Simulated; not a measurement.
in.yaml

```yaml
crystal:
  periodic: [false, false, false]
  atoms:
    - {symbol: Zr, position_ang: [0.000000, 0.000000, 0.000000]}
    - {symbol: C, position_ang: [0.000000, 0.000000, 2.091000]}
basis:
  gaussian: {orbitals: def2-SVP}
total_charge: 1
magnetization: {spin_polarized: false, initial_magnetization: 5}
correlation: {active_space: {ras: {orbitals: [1, 5, 34], electrons: 7, max_holes: 2, max_particles: 2}, fixed_orbitals: true}}
```

```sh
$ dft run in.yaml --threads 1 --pin off --events-out ev --progress --plain --max-ram 4096MiB --backend cpu
```

Roughly how long does this take on 1 thread of AMD EPYC 7R13, shared host, and how much host memory?

3.6 s wall and 0.12 GiB.

```
474 factors; integrals over basis functions are off by at most 1.2e-3 eV
mean field evaluation 1: about -2282.4856 eV, gradient 1.8e1 eV
mean field evaluation 2: about -2282.4930 eV, gradient 1.8e1 eV
mean field evaluation 4: about -2284.1903 eV, gradient 4.2e0 eV
mean field evaluation 8: about -2284.4214 eV, gradient 4.0e-1 eV
mean field evaluation 16: about -2283.5030 eV, gradient 8.7e0 eV
mean field evaluation 32: about -2283.8992 eV, gradient 3.6e-7 eV
mean field evaluation 64: about -2284.3556 eV, gradient 4.4e0 eV
mean field evaluation 96: about -2284.4181 eV, gradient 3.1e-1 eV
mean field evaluation 128: about -2283.9743 eV, gradient 3.3e0 eV
mean field evaluation 160: about -2282.4453 eV, gradient 4.0e-4 eV
mean field evaluation 192: about -2284.4242 eV, gradient 4.6e-2 eV
mean field -2284.42421497 eV, -83.9510414616 hartree, gradient 1.6e-6 eV, S^2 8.750000; 20 other end points of the search recorded, 0 dependent functions left out
reference -2284.42421497 eV, -83.9510414616 hartree; 11, 6 occupied and 34, 39 virtual orbitals, 474 factors
state -2287.37824601 eV, -84.0596001002 hartree
Total energy: -2287.37824601 eV, -84.0596001002 hartree
```

Natural occupations: 1.9495 0.9939 0.9916 0.9898 0.9808 0.9808 0.0240 0.0225 0.0225 0.0075 0.0044 0.0040 0.0040 0.0033 0.0030 0.0021 0.0021 0.0019 0.0019 0.0016 0.0016 0.0013 0.0009 0.0009.

For the same geometry and basis RCCSDTQ lies 195.2 meV lower.
